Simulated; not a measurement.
The input, for the program:

```yaml
crystal:
  periodic: [false, false, false]
  atoms:
    - {symbol: Ge, position_ang: [0.000000, -0.035871, 0.645964]}
    - {symbol: C, position_ang: [0.000000, 0.061740, -1.235333]}
    - {symbol: N, position_ang: [0.000000, 0.040290, -2.393320]}
    - {symbol: H, position_ang: [0.000000, 1.289585, 1.425554]}
basis:
  gaussian: {orbitals: cc-pVDZ}
total_charge: 1
magnetization: {spin_polarized: false, initial_magnetization: 1}
correlation: {method: ccsd, electrons: outside_noble_gas}
scf: {lower_state_search: off}
```

```sh
$ dft run in.yaml --threads 1 --pin off --events-out ev --progress --plain --max-ram 2393MiB
```

**Question.** Roughly how long does this take on 1 thread of Intel Xeon, shared host, and how much host memory?

**Answer.** 4.7 s wall and 0.19 GiB.

```
these checks for a lower state are left out or cut short: stability, starts, cluster_reference, orbital_swaps, neighbouring_geometries, increment
642 factors; integrals over basis functions are off by at most 1.1e-3 eV
mean field evaluation 1: about -58982.0865 eV, gradient 4.8e1 eV
mean field evaluation 2: about -58982.0901 eV, gradient 4.8e1 eV
mean field evaluation 4: about -58989.6692 eV, gradient 1.8e1 eV
mean field evaluation 8: about -58990.7019 eV, gradient 1.7e-1 eV
mean field -58990.70181546 eV, -2167.8683063842 hartree, gradient 2.8e-6 eV, S^2 0.750000; 0 other end points of the search recorded, 0 dependent functions left out
16 core orbitals not correlated: weight in the atoms' cores, before any rotation towards them, 0.999 or more for the frozen orbitals, at most 0.000 for the correlated occupied ones
reference -58990.70181546 eV, -2167.8683063842 hartree; 7, 6 occupied and 37, 38 virtual orbitals, 642 factors
second order -9.02289908 eV of doubles, -0.03214082 eV of singles
cycle   1  -8.97961151 eV  change    7.6e-2 eV  update   9.9e-2
cycle   2  -9.37857991 eV  change   -4.0e-1 eV  update   3.5e-2
cycle   3  -9.49134900 eV  change   -1.1e-1 eV  update   2.0e-2
cycle   4  -9.49774954 eV  change   -6.4e-3 eV  update   7.2e-3
cycle   5  -9.50092117 eV  change   -3.2e-3 eV  update   4.5e-3
cycle   6  -9.50055763 eV  change    3.6e-4 eV  update   1.8e-3
cycle   7  -9.50061918 eV  change   -6.2e-5 eV  update   9.1e-4
cycle   8  -9.50094825 eV  change   -3.3e-4 eV  update   3.6e-4
cycle   9  -9.50084479 eV  change    1.0e-4 eV  update   1.6e-4
cycle  10  -9.50079262 eV  change    5.2e-5 eV  update   7.9e-5
cycle  11  -9.50082440 eV  change   -3.2e-5 eV  update   4.2e-5
cycle  12  -9.50081405 eV  change    1.0e-5 eV  update   1.8e-5
cycle  13  -9.50082975 eV  change   -1.6e-5 eV  update   7.4e-6
cycle  14  -9.50083495 eV  change   -5.2e-6 eV  update   3.4e-6
Total energy: -59000.20265041 eV, -2168.2174556288 hartree
Checks for a lower state left out: stability, starts, cluster_reference, orbital_swaps, neighbouring_geometries, increment
```
